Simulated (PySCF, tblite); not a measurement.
# C₄H₈: deprotonation, part 2 of 2

tblite 0.8.0 and PySCF 2.14.0. Atoms count from 0. Earlier steps stand in the parts before.

## 13. Single point (C₄H₈): wB97X-D3(BJ)/ma-def2-TZVP in dimethylsulfoxide

Geometry: PBE0-D3(BJ)/ma-def2-SVP.

What the job is given:

```
{"job": {"kind": "sp", "xc": "wB97X", "basis": "ma-def2-TZVP", "d3": "d3bj", "grid": 2, "solvent": "dimethylsulfoxide"}, "charge": 0, "multiplicity": 1}
C      0.297757     0.878725    -0.563597
C      1.037511    -0.277555     0.140196
C     -0.311187    -0.713714     0.748881
C     -1.022687     0.112642    -0.342231
H      0.333410     1.804389     0.032647
H      0.586526     1.125994    -1.597302
H      1.412629    -1.018002    -0.584163
H      1.859431    -0.024734     0.828315
H     -0.529180    -1.791699     0.807707
H     -0.462961    -0.278247     1.749386
H     -1.281507    -0.507739    -1.215050
H     -1.915654     0.690170    -0.055707
```

The log of the run:

```text
final grid: 87808 points
cycle   1  E = -157.3618445467  dE = -3.769e-05  |g| = 2.933e-03  |ddm| = 7.364e-02
cycle   2  E = -157.3618474853  dE = -2.939e-06  |g| = 1.451e-03  |ddm| = 1.696e-02
cycle   3  E = -157.3618480873  dE = -6.020e-07  |g| = 5.574e-04  |ddm| = 3.015e-03
cycle   4  E = -157.3618482099  dE = -1.226e-07  |g| = 9.032e-05  |ddm| = 2.030e-03
cycle   5  E = -157.3618482147  dE = -4.821e-09  |g| = 1.228e-05  |ddm| = 4.852e-04
converged SCF energy = -157.3618482147
```

It took 7.2 s on 1 thread of Arm Neoverse V1, shared host; peak memory 0.7 GiB.

## 14. Single point (C4H7−, [CH-]1CCC1, multiplicity 1): wB97X-D3(BJ)/ma-def2-TZVP in dimethylsulfoxide

Geometry: PBE0-D3(BJ)/ma-def2-SVP.

What the job is given:

```
{"job": {"kind": "sp", "xc": "wB97X", "basis": "ma-def2-TZVP", "d3": "d3bj", "grid": 2, "solvent": "dimethylsulfoxide"}, "charge": -1, "multiplicity": 1}
C      0.269072     0.966402    -0.378427
C      1.029513    -0.267391     0.097985
C     -0.303227    -0.757099     0.698407
C     -1.000149     0.120007    -0.360673
H      0.575848     1.442747    -1.333667
H      1.338895    -1.008862    -0.701493
H      1.902980    -0.168492     0.779524
H     -0.511335    -1.847694     0.698285
H     -0.455210    -0.352486     1.712816
H     -1.187500    -0.526620    -1.272509
H     -1.981648     0.572846    -0.098395
```

The log of the run:

```text
final grid: 82440 points
cycle   1  E = -156.7745131727  dE = -4.733e-03  |g| = 4.571e-02  |ddm| = 2.038e+00
cycle   2  E = -156.7752837753  dE = -7.706e-04  |g| = 3.890e-02  |ddm| = 6.661e-01
cycle   3  E = -156.7757268716  dE = -4.431e-04  |g| = 8.022e-03  |ddm| = 1.783e-01
cycle   4  E = -156.7758453069  dE = -1.184e-04  |g| = 2.414e-03  |ddm| = 3.858e-01
cycle   5  E = -156.7758555972  dE = -1.029e-05  |g| = 1.090e-03  |ddm| = 9.612e-02
cycle   6  E = -156.7758575592  dE = -1.962e-06  |g| = 4.495e-04  |ddm| = 3.336e-02
cycle   7  E = -156.7758578040  dE = -2.447e-07  |g| = 1.196e-04  |ddm| = 8.811e-03
cycle   8  E = -156.7758578258  dE = -2.187e-08  |g| = 3.297e-05  |ddm| = 1.895e-03
cycle   9  E = -156.7758578281  dE = -2.282e-09  |g| = 1.296e-05  |ddm| = 6.938e-04
converged SCF energy = -156.7758578281
```

Run time: 9 s. Hardware: 1 thread of Arm Neoverse V1, shared host; peak memory 0.68 GiB.

## 15. Deprotonation: wB97X-D3(BJ)/ma-def2-TZVP

This step combines the energies above: geometries from PBE0-D3(BJ)/ma-def2-SVP, zero-point and thermal terms from PBE0-D3(BJ)/ma-def2-SVP.

What the job is given:

```
{"job": {"kind": "ac", "geom": {"xc": "PBE0", "basis": "ma-def2-SVP", "d3": "d3bj", "grid": 1}, "hess": 1, "level": {"xc": "wB97X", "basis": "ma-def2-TZVP", "d3": "d3bj", "solvents": ["dimethylsulfoxide"]}}, "charge": 0, "multiplicity": 1}
C      0.297757     0.878725    -0.563597
C      1.037511    -0.277555     0.140196
C     -0.311187    -0.713714     0.748881
C     -1.022687     0.112642    -0.342231
H      0.333410     1.804389     0.032647
H      0.586526     1.125994    -1.597302
H      1.412629    -1.018002    -0.584163
H      1.859431    -0.024734     0.828315
H     -0.529180    -1.791699     0.807707
H     -0.462961    -0.278247     1.749386
H     -1.281507    -0.507739    -1.215050
H     -1.915654     0.690170    -0.055707
```

Output (the driver's rows laid out field by field):

```text
deprotonation site by site, wB97X-D3(BJ)/ma-def2-TZVP // PBE0-D3(BJ)/ma-def2-SVP

row 1
  formula                 C4H7
  charge                  -1
  multiplicity            1
  smiles                  [CH-]1CCC1
  kept                    yes
  pieces                  1
  point_group             Cs
  atom                    0
  element                 C
  electronic              1791.93
  enthalpy                1752.65
  free_energy             1717.86
  solution                dimethylsulfoxide 1464.44
  vertical_detachment_ev  0.271
  share_gas               1.0
  share_solution          dimethylsulfoxide 1.0
```

Run time: 6.7 min. Hardware: 1 thread of Arm Neoverse V1, shared host; peak memory 0.68 GiB.

Energy needed to remove a proton (kJ/mol, gas phase, 298 K for the thermal columns):

```tsv
site	product	electronic	enthalpy	free energy
C0	[CH-]1CCC1	1791.9	1752.7	1717.9
```

Free energies in a continuum (kJ/mol, same sign; the bare proton is left unsolvated, so these are no solution acidities or basicities): dimethylsulfoxide: C0 1464.4.

## 16. Single point (C₄H₈): M06-L/ma-def2-TZVP

Geometry: PBE0-D3(BJ)/ma-def2-SVP.

Settings changed since step 15:

```diff
@@ -1,2 +1,2 @@
-{"job": {"kind": "ac", "geom": {"xc": "PBE0", "basis": "ma-def2-SVP", "d3": "d3bj", "grid": 1}, "hess": 1, "level": {"xc": "wB97X", "basis": "ma-def2-TZVP", "d3": "d3bj", "solvents": ["dimethylsulfoxide"]}}, "charge": 0, "multiplicity": 1}
+{"job": {"kind": "sp", "xc": "M06-L", "basis": "ma-def2-TZVP", "grid": 3}, "charge": 0, "multiplicity": 1}
 C      0.297757     0.878725    -0.563597
```

The log of the run:

```text
coarse grid: 40496 points
cycle   1  E = -157.1780761023  dE =  1.430e-01  |g| = 4.851e-01  |ddm| = 2.437e+00
cycle   2  E = -157.0830016065  dE =  9.507e-02  |g| = 7.880e-01  |ddm| = 1.278e+00
cycle   3  E = -157.2433611414  dE = -1.604e-01  |g| = 4.564e-02  |ddm| = 7.218e-01
cycle   4  E = -157.2437871310  dE = -4.260e-04  |g| = 1.191e-02  |ddm| = 9.280e-02
cycle   5  E = -157.2438187242  dE = -3.159e-05  |g| = 7.990e-04  |ddm| = 3.495e-02
cycle   6  E = -157.2438188657  dE = -1.415e-07  |g| = 1.976e-04  |ddm| = 5.714e-03
final grid: 134936 points
cycle   7  E = -157.2439621720  dE = -9.987e-06  |g| = 2.386e-03  |ddm| = 3.430e-02
cycle   8  E = -157.2439604213  dE =  1.751e-06  |g| = 3.534e-03  |ddm| = 6.794e-03
cycle   9  E = -157.2439635935  dE = -3.172e-06  |g| = 2.474e-04  |ddm| = 2.978e-03
cycle  10  E = -157.2439636070  dE = -1.351e-08  |g| = 7.194e-05  |ddm| = 5.595e-04
cycle  11  E = -157.2439636083  dE = -1.254e-09  |g| = 2.718e-05  |ddm| = 1.894e-04
converged SCF energy = -157.2439636083
```

Wall time 27 s (1 thread of Arm Neoverse V1, shared host); peak memory 0.49 GiB.

## 17. Single point (C4H7−, [CH-]1CCC1, multiplicity 1): M06-L/ma-def2-TZVP

Geometry: PBE0-D3(BJ)/ma-def2-SVP.

What the job is given:

```
{"job": {"kind": "sp", "xc": "M06-L", "basis": "ma-def2-TZVP", "grid": 3}, "charge": -1, "multiplicity": 1}
C      0.269072     0.966402    -0.378427
C      1.029513    -0.267391     0.097985
C     -0.303227    -0.757099     0.698407
C     -1.000149     0.120007    -0.360673
H      0.575848     1.442747    -1.333667
H      1.338895    -1.008862    -0.701493
H      1.902980    -0.168492     0.779524
H     -0.511335    -1.847694     0.698285
H     -0.455210    -0.352486     1.712816
H     -1.187500    -0.526620    -1.272509
H     -1.981648     0.572846    -0.098395
```

The log of the run:

```text
coarse grid: 38024 points
cycle   1  E = -156.3661055612  dE =  3.113e-01  |g| = 7.791e-01  |ddm| = 2.472e+00
cycle   2  E = -154.1463213945  dE =  2.220e+00  |g| = 2.513e+00  |ddm| = 5.693e+01
cycle   3  E = -156.5511088175  dE = -2.405e+00  |g| = 2.127e-01  |ddm| = 5.605e+01
cycle   4  E = -156.5534253229  dE = -2.317e-03  |g| = 1.974e-01  |ddm| = 6.736e+00
cycle   5  E = -156.5640188482  dE = -1.059e-02  |g| = 4.300e-02  |ddm| = 3.873e+00
cycle   6  E = -156.5644444216  dE = -4.256e-04  |g| = 1.913e-02  |ddm| = 1.321e+00
cycle   7  E = -156.5645358204  dE = -9.140e-05  |g| = 7.455e-03  |ddm| = 9.436e-01
cycle   8  E = -156.5645524575  dE = -1.664e-05  |g| = 1.824e-03  |ddm| = 8.160e-01
cycle   9  E = -156.5645552100  dE = -2.753e-06  |g| = 7.448e-04  |ddm| = 5.205e-01
final grid: 125128 points
cycle  10  E = -156.5649523784  dE = -1.035e-05  |g| = 2.590e-03  |ddm| = 1.511e+00
cycle  11  E = -156.5649466429  dE =  5.735e-06  |g| = 5.285e-03  |ddm| = 3.756e-01
cycle  12  E = -156.5649545674  dE = -7.925e-06  |g| = 7.013e-04  |ddm| = 1.720e-01
cycle  13  E = -156.5649547091  dE = -1.417e-07  |g| = 2.801e-04  |ddm| = 7.586e-02
cycle  14  E = -156.5649547634  dE = -5.429e-08  |g| = 1.257e-04  |ddm| = 1.235e-01
cycle  15  E = -156.5649547847  dE = -2.125e-08  |g| = 7.068e-05  |ddm| = 7.681e-02
cycle  16  E = -156.5649547906  dE = -5.946e-09  |g| = 3.794e-05  |ddm| = 3.758e-02
converged SCF energy = -156.5649547906
```

Run time: 32 s. Hardware: 1 thread of Arm Neoverse V1, shared host; peak memory 0.49 GiB.

## 18. Single point (C4H8): M06-L/ma-def2-TZVP in diethylether

Geometry: PBE0-D3(BJ)/ma-def2-SVP.

What the job is given:

```
{"job": {"kind": "sp", "xc": "M06-L", "basis": "ma-def2-TZVP", "grid": 3, "solvent": "diethylether"}, "charge": 0, "multiplicity": 1}
C      0.297757     0.878725    -0.563597
C      1.037511    -0.277555     0.140196
C     -0.311187    -0.713714     0.748881
C     -1.022687     0.112642    -0.342231
H      0.333410     1.804389     0.032647
H      0.586526     1.125994    -1.597302
H      1.412629    -1.018002    -0.584163
H      1.859431    -0.024734     0.828315
H     -0.529180    -1.791699     0.807707
H     -0.462961    -0.278247     1.749386
H     -1.281507    -0.507739    -1.215050
H     -1.915654     0.690170    -0.055707
```

The log of the run:

```text
final grid: 134936 points
cycle   1  E = -157.2444285030  dE = -1.134e-05  |g| = 2.982e-03  |ddm| = 5.951e-02
cycle   2  E = -157.2444274052  dE =  1.098e-06  |g| = 3.654e-03  |ddm| = 2.029e-02
cycle   3  E = -157.2444307593  dE = -3.354e-06  |g| = 6.599e-04  |ddm| = 3.366e-03
cycle   4  E = -157.2444308618  dE = -1.026e-07  |g| = 3.702e-05  |ddm| = 1.218e-03
cycle   5  E = -157.2444308623  dE = -4.551e-10  |g| = 5.212e-06  |ddm| = 8.523e-04
converged SCF energy = -157.2444308623
```

Run time: 16 s. Hardware: 1 thread of Arm Neoverse V1, shared host; peak memory 0.68 GiB.

## 19. Single point (C4H7−, [CH-]1CCC1, multiplicity 1): M06-L/ma-def2-TZVP in diethylether

Geometry: PBE0-D3(BJ)/ma-def2-SVP.

What the job is given:

```
{"job": {"kind": "sp", "xc": "M06-L", "basis": "ma-def2-TZVP", "grid": 3, "solvent": "diethylether"}, "charge": -1, "multiplicity": 1}
C      0.269072     0.966402    -0.378427
C      1.029513    -0.267391     0.097985
C     -0.303227    -0.757099     0.698407
C     -1.000149     0.120007    -0.360673
H      0.575848     1.442747    -1.333667
H      1.338895    -1.008862    -0.701493
H      1.902980    -0.168492     0.779524
H     -0.511335    -1.847694     0.698285
H     -0.455210    -0.352486     1.712816
H     -1.187500    -0.526620    -1.272509
H     -1.981648     0.572846    -0.098395
```

The log of the run:

```text
final grid: 125128 points
cycle   1  E = -156.6359200295  dE = -1.586e-03  |g| = 7.390e-02  |ddm| = 3.902e+00
cycle   2  E = -156.6313083886  dE =  4.612e-03  |g| = 1.474e-01  |ddm| = 2.554e+00
cycle   3  E = -156.6376429058  dE = -6.335e-03  |g| = 7.593e-03  |ddm| = 6.086e-01
cycle   4  E = -156.6376632679  dE = -2.036e-05  |g| = 3.495e-03  |ddm| = 3.472e-01
cycle   5  E = -156.6376683899  dE = -5.122e-06  |g| = 1.663e-03  |ddm| = 3.112e-01
cycle   6  E = -156.6376691582  dE = -7.684e-07  |g| = 6.052e-04  |ddm| = 7.803e-02
cycle   7  E = -156.6376692721  dE = -1.138e-07  |g| = 1.281e-04  |ddm| = 3.579e-02
cycle   8  E = -156.6376692803  dE = -8.193e-09  |g| = 3.735e-05  |ddm| = 1.183e-02
converged SCF energy = -156.6376692803
```

Run time: 20 s. Hardware: 1 thread of Arm Neoverse V1, shared host; peak memory 0.64 GiB.

## 20. Deprotonation: M06-L/ma-def2-TZVP

This step combines the energies above: geometries from PBE0-D3(BJ)/ma-def2-SVP, zero-point and thermal terms from PBE0-D3(BJ)/ma-def2-SVP.

What the job is given:

```
{"job": {"kind": "ac", "geom": {"xc": "PBE0", "basis": "ma-def2-SVP", "d3": "d3bj", "grid": 1}, "hess": 1, "level": {"xc": "M06-L", "basis": "ma-def2-TZVP", "grid": 3, "solvents": ["diethylether"]}}, "charge": 0, "multiplicity": 1}
C      0.297757     0.878725    -0.563597
C      1.037511    -0.277555     0.140196
C     -0.311187    -0.713714     0.748881
C     -1.022687     0.112642    -0.342231
H      0.333410     1.804389     0.032647
H      0.586526     1.125994    -1.597302
H      1.412629    -1.018002    -0.584163
H      1.859431    -0.024734     0.828315
H     -0.529180    -1.791699     0.807707
H     -0.462961    -0.278247     1.749386
H     -1.281507    -0.507739    -1.215050
H     -1.915654     0.690170    -0.055707
```

Output (the driver's rows laid out field by field):

```text
deprotonation site by site, M06-L/ma-def2-TZVP // PBE0-D3(BJ)/ma-def2-SVP

row 1
  formula                 C4H7
  charge                  -1
  multiplicity            1
  smiles                  [CH-]1CCC1
  kept                    yes
  pieces                  1
  point_group             Cs
  atom                    0
  element                 C
  electronic              1782.74
  enthalpy                1743.46
  free_energy             1708.66
  solution                diethylether 1518.97
  share_gas               1.0
  share_solution          diethylether 1.0
```

It took 94 s on 1 thread of Arm Neoverse V1, shared host; peak memory 0.64 GiB.

Energy needed to remove a proton (kJ/mol, gas phase, 298 K for the thermal columns):

```tsv
site	product	electronic	enthalpy	free energy
C0	[CH-]1CCC1	1782.7	1743.5	1708.7
```

Free energies in a continuum (kJ/mol, same sign; the bare proton is left unsolvated, so these are no solution acidities or basicities): diethylether: C0 1519.0.

## 21. Single point (C₄H₈): M06-2X/6-31G*

Geometry: PBE0-D3(BJ)/ma-def2-SVP.

Settings changed since step 20:

```diff
@@ -1,2 +1,2 @@
-{"job": {"kind": "ac", "geom": {"xc": "PBE0", "basis": "ma-def2-SVP", "d3": "d3bj", "grid": 1}, "hess": 1, "level": {"xc": "M06-L", "basis": "ma-def2-TZVP", "grid": 3, "solvents": ["diethylether"]}}, "charge": 0, "multiplicity": 1}
+{"job": {"kind": "sp", "xc": "M06-2X", "basis": "6-31G*", "grid": 1}, "charge": 0, "multiplicity": 1}
 C      0.297757     0.878725    -0.563597
```

The log of the run:

```text
final grid: 40496 points
cycle   1  E = -157.1038211894  dE =  5.201e-01  |g| = 2.387e-01  |ddm| = 2.812e+00
cycle   2  E = -157.1122108982  dE = -8.390e-03  |g| = 1.865e-01  |ddm| = 3.740e-01
cycle   3  E = -157.1210704157  dE = -8.860e-03  |g| = 2.865e-02  |ddm| = 1.938e-01
cycle   4  E = -157.1212871175  dE = -2.167e-04  |g| = 3.024e-03  |ddm| = 2.688e-02
cycle   5  E = -157.1212894268  dE = -2.309e-06  |g| = 2.660e-04  |ddm| = 3.087e-03
cycle   6  E = -157.1212894600  dE = -3.321e-08  |g| = 2.937e-05  |ddm| = 9.239e-04
cycle   7  E = -157.1212894604  dE = -3.492e-10  |g| = 1.107e-05  |ddm| = 9.293e-05
converged SCF energy = -157.1212894604
```

Run time: 1.6 s. Hardware: 1 thread of Arm Neoverse V1, shared host.

## 22. Single point (C4H7−, [CH-]1CCC1, multiplicity 1): M06-2X/6-31G*

Geometry: PBE0-D3(BJ)/ma-def2-SVP.

What the job is given:

```
{"job": {"kind": "sp", "xc": "M06-2X", "basis": "6-31G*", "grid": 1}, "charge": -1, "multiplicity": 1}
C      0.269072     0.966402    -0.378427
C      1.029513    -0.267391     0.097985
C     -0.303227    -0.757099     0.698407
C     -1.000149     0.120007    -0.360673
H      0.575848     1.442747    -1.333667
H      1.338895    -1.008862    -0.701493
H      1.902980    -0.168492     0.779524
H     -0.511335    -1.847694     0.698285
H     -0.455210    -0.352486     1.712816
H     -1.187500    -0.526620    -1.272509
H     -1.981648     0.572846    -0.098395
```

The log of the run:

```text
final grid: 38024 points
cycle   1  E = -156.3284736767  dE =  5.980e-01  |g| = 5.479e-01  |ddm| = 2.893e+00
cycle   2  E = -156.3248122035  dE =  3.661e-03  |g| = 5.892e-01  |ddm| = 2.080e+00
cycle   3  E = -156.4206927802  dE = -9.588e-02  |g| = 2.567e-02  |ddm| = 1.110e+00
cycle   4  E = -156.4208917581  dE = -1.990e-04  |g| = 8.807e-03  |ddm| = 5.353e-02
cycle   5  E = -156.4209119370  dE = -2.018e-05  |g| = 4.113e-03  |ddm| = 2.002e-02
cycle   6  E = -156.4209167108  dE = -4.774e-06  |g| = 6.102e-04  |ddm| = 6.913e-03
cycle   7  E = -156.4209169913  dE = -2.805e-07  |g| = 1.677e-04  |ddm| = 4.592e-03
cycle   8  E = -156.4209170106  dE = -1.935e-08  |g| = 6.185e-05  |ddm| = 1.190e-03
cycle   9  E = -156.4209170123  dE = -1.691e-09  |g| = 2.160e-05  |ddm| = 3.050e-04
converged SCF energy = -156.4209170123
```

Run time: 1.8 s. Hardware: 1 thread of Arm Neoverse V1, shared host.

## 23. Single point (C₄H₈): M06-2X/6-31G* in methanol

Geometry: PBE0-D3(BJ)/ma-def2-SVP.

What the job is given:

```
{"job": {"kind": "sp", "xc": "M06-2X", "basis": "6-31G*", "grid": 1, "solvent": "methanol"}, "charge": 0, "multiplicity": 1}
C      0.297757     0.878725    -0.563597
C      1.037511    -0.277555     0.140196
C     -0.311187    -0.713714     0.748881
C     -1.022687     0.112642    -0.342231
H      0.333410     1.804389     0.032647
H      0.586526     1.125994    -1.597302
H      1.412629    -1.018002    -0.584163
H      1.859431    -0.024734     0.828315
H     -0.529180    -1.791699     0.807707
H     -0.462961    -0.278247     1.749386
H     -1.281507    -0.507739    -1.215050
H     -1.915654     0.690170    -0.055707
```

The log of the run:

```text
final grid: 40496 points
cycle   1  E = -157.1221121877  dE = -2.459e-05  |g| = 2.930e-03  |ddm| = 2.761e-02
cycle   2  E = -157.1221132867  dE = -1.099e-06  |g| = 2.200e-03  |ddm| = 5.135e-03
cycle   3  E = -157.1221145661  dE = -1.279e-06  |g| = 3.398e-04  |ddm| = 2.268e-03
cycle   4  E = -157.1221145980  dE = -3.193e-08  |g| = 5.195e-05  |ddm| = 5.121e-04
cycle   5  E = -157.1221145991  dE = -1.087e-09  |g| = 3.920e-06  |ddm| = 1.450e-04
converged SCF energy = -157.1221145991
```

It took 1.7 s on 1 thread of Arm Neoverse V1, shared host; peak memory 0.45 GiB.

## 24. Single point (C4H7−, [CH-]1CCC1, multiplicity 1): M06-2X/6-31G* in methanol

Geometry: PBE0-D3(BJ)/ma-def2-SVP.

What the job is given:

```
{"job": {"kind": "sp", "xc": "M06-2X", "basis": "6-31G*", "grid": 1, "solvent": "methanol"}, "charge": -1, "multiplicity": 1}
C      0.269072     0.966402    -0.378427
C      1.029513    -0.267391     0.097985
C     -0.303227    -0.757099     0.698407
C     -1.000149     0.120007    -0.360673
H      0.575848     1.442747    -1.333667
H      1.338895    -1.008862    -0.701493
H      1.902980    -0.168492     0.779524
H     -0.511335    -1.847694     0.698285
H     -0.455210    -0.352486     1.712816
H     -1.187500    -0.526620    -1.272509
H     -1.981648     0.572846    -0.098395
```

The log of the run:

```text
final grid: 38024 points
cycle   1  E = -156.5177920982  dE = -1.996e-03  |g| = 3.261e-02  |ddm| = 3.497e-01
cycle   2  E = -156.5179037248  dE = -1.116e-04  |g| = 2.976e-02  |ddm| = 9.213e-02
cycle   3  E = -156.5181430141  dE = -2.393e-04  |g| = 2.683e-03  |ddm| = 4.095e-02
cycle   4  E = -156.5181485712  dE = -5.557e-06  |g| = 6.931e-04  |ddm| = 1.847e-02
cycle   5  E = -156.5181488663  dE = -2.951e-07  |g| = 2.491e-04  |ddm| = 4.088e-03
cycle   6  E = -156.5181488921  dE = -2.585e-08  |g| = 8.176e-05  |ddm| = 8.498e-04
cycle   7  E = -156.5181488958  dE = -3.687e-09  |g| = 1.432e-05  |ddm| = 3.358e-04
converged SCF energy = -156.5181488958
```

It took 1.8 s on 1 thread of Arm Neoverse V1, shared host; peak memory 0.43 GiB.

## 25. Deprotonation: M06-2X/6-31G*

This step combines the energies above: geometries from PBE0-D3(BJ)/ma-def2-SVP, zero-point and thermal terms from PBE0-D3(BJ)/ma-def2-SVP.

What the job is given:

```
{"job": {"kind": "ac", "geom": {"xc": "PBE0", "basis": "ma-def2-SVP", "d3": "d3bj", "grid": 1}, "hess": 1, "level": {"xc": "M06-2X", "basis": "6-31G*", "grid": 1, "solvents": ["methanol"]}}, "charge": 0, "multiplicity": 1}
C      0.297757     0.878725    -0.563597
C      1.037511    -0.277555     0.140196
C     -0.311187    -0.713714     0.748881
C     -1.022687     0.112642    -0.342231
H      0.333410     1.804389     0.032647
H      0.586526     1.125994    -1.597302
H      1.412629    -1.018002    -0.584163
H      1.859431    -0.024734     0.828315
H     -0.529180    -1.791699     0.807707
H     -0.462961    -0.278247     1.749386
H     -1.281507    -0.507739    -1.215050
H     -1.915654     0.690170    -0.055707
```

Output (the driver's rows laid out field by field):

```text
deprotonation site by site, M06-2X/6-31G* // PBE0-D3(BJ)/ma-def2-SVP

row 1
  formula                 C4H7
  charge                  -1
  multiplicity            1
  smiles                  [CH-]1CCC1
  kept                    yes
  pieces                  1
  point_group             Cs
  atom                    0
  element                 C
  electronic              1838.83
  enthalpy                1799.55
  free_energy             1764.75
  solution                methanol 1511.63
  share_gas               1.0
  share_solution          methanol 1.0
```

It took 7 s on 1 thread of Arm Neoverse V1, shared host; peak memory 0.42 GiB.

Energy needed to remove a proton (kJ/mol, gas phase, 298 K for the thermal columns):

```tsv
site	product	electronic	enthalpy	free energy
C0	[CH-]1CCC1	1838.8	1799.5	1764.8
```

Free energies in a continuum (kJ/mol, same sign; the bare proton is left unsolvated, so these are no solution acidities or basicities): methanol: C0 1511.6.

## 26. Results

What follows sums up all 2 parts.

| quantity | value |
| --- | --- |
| strongest single infrared mode (GFN2-xTB) | 3025 cm⁻¹, 175 km/mol |
| zero-point energy (GFN2-xTB) | 68.9 kcal/mol |
| point group | D2d |
| rotational constants (main isotopes) | 10.74, 10.74, 6.38 GHz |
| ΔH of deprotonation, C0 (wB97X-D3(BJ)/ma-def2-TZVP) | 1752.7 kJ/mol |
| ΔH of deprotonation, C0 (M06-L/ma-def2-TZVP) | 1743.5 kJ/mol |
| ΔH of deprotonation, C0 (M06-2X/6-31G*) | 1799.5 kJ/mol |

In words: No mode is imaginary among the 30: a minimum at this level. The strongest single mode, at 3025 cm⁻¹, has its largest shares on H9, H4, H10 and H6 (the list is cut at 4 atoms). Unscaled tight-binding wavenumbers are off by several per cent, some by more. Its intensities can rank the bands wrongly. Relaxing lowered the energy by 0.050 eV in 5 steps; the close pair that moved most is C2–H9, from 1.088 to 1.102 Å (PBE0/ma-def2-SVP). The ΔH of deprotonation at C0 is 1752.7 kJ/mol at wB97X-D3(BJ)/ma-def2-TZVP; zero-point and thermal terms move it by -39.2 kJ/mol from the electronic value. 6-31G* has no diffuse functions, so free anions lie too high and their energies here are off.

The anion's highest level is positive in at least one run, so there the basis alone may hold the extra electron.
